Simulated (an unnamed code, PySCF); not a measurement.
Gas-phase reaction (SMILES): COC [methoxymethane] → [CH3] (CH3) + C[O]; the C-O bond at the site shown breaks (other sites are not compared here).

Structures are relaxed separately at B3LYP-D3(BJ)/def2-TZVP in the unnamed code. Valence correlation only, unless marked. Open shells are spin-unrestricted. No spin-orbit coupling. Non-relativistic. CBS marks a two-point X^-3 extrapolation of the correlation energy; Hartree-Fock from the larger set. [CCSD(T)-MP2]/basis is that difference in the basis named. Thermal terms are rigid-rotor harmonic-oscillator values from B3LYP-D3(BJ) frequencies (PySCF) at 298.15 K and 1 atm. 1 Eh = 627.5095 kcal/mol. Electronic entropy comes from spin alone.

```
species      E, RI-MP2/CBS(aug-cc-pVTZ,aug-cc-pVQZ)+[CCSD(T)-MP2]/aug-cc-pVTZ (unnamed code) (Eh)  E, r2SCAN-D4/def2-TZVPD (unnamed code + dftd4) (Eh)  H - E (Eh)  G - E (Eh)
-----------  ------------------------------------------------------------------------------  ---------------------------------------------  ----------  ----------
COC                                                                              -154.86107                                     -154.99519     0.08470     0.05467
[CH3] (CH3)                                                                       -39.78163                                      -39.82813     0.03371     0.01164
C[O]                                                                             -114.93453                                     -115.03772     0.04008     0.01316
```

Work out ΔE and ΔH, ΔG, ΔS and the equilibrium constant at 298.15 K at the first level, then ΔH at the second.


1. ΔE = [(-39.78163) + (-114.93453)] - [(-154.86107)] = 0.14491 Eh = 90.9 kcal/mol at RI-MP2/CBS(aug-cc-pVTZ,aug-cc-pVQZ)+[CCSD(T)-MP2]/aug-cc-pVTZ.
2. The terms H - E add up to -0.01091 Eh, so ΔH = (0.14491 + (-0.01091))×627.5095 = 84.1 kcal/mol.
3. The terms G - E add up to -0.02987 Eh, so ΔG = 72.2 kcal/mol, and ΔS = (-0.01091 - (-0.02987))×627509.5/298.15 = 39.9 cal/(mol K).
4. log10 K = -ΔG/(RT ln 10) = -52.9, with RT ln 10 = 1.3642 kcal/mol.
5. With ΔH and ΔS taken as constant, ΔG changes sign near ΔH/ΔS = 2110 K, a rough figure that leaves out heat capacities.
6. At r2SCAN-D4/def2-TZVPD the same steps give ΔE = 81.2 and ΔH = 74.3 kcal/mol, a shift of -9.8 from the first level.
7. Tabulated enthalpies of formation (COC -44.0 kcal/mol, ATcT 1.112; [CH3] (CH3) 35.0 kcal/mol, ATcT 1.112; C[O] 4.1 kcal/mol, G2/97 table) give ΔH = 83.1, so the errors are +1.0 and -8.8 kcal/mol; the tables hold anharmonic motion, scalar relativity, spin-orbit effects, which both levels lack, and core correlation, which the frozen-core level lacks. G2/97 and CRC values are older and not checked against later work.
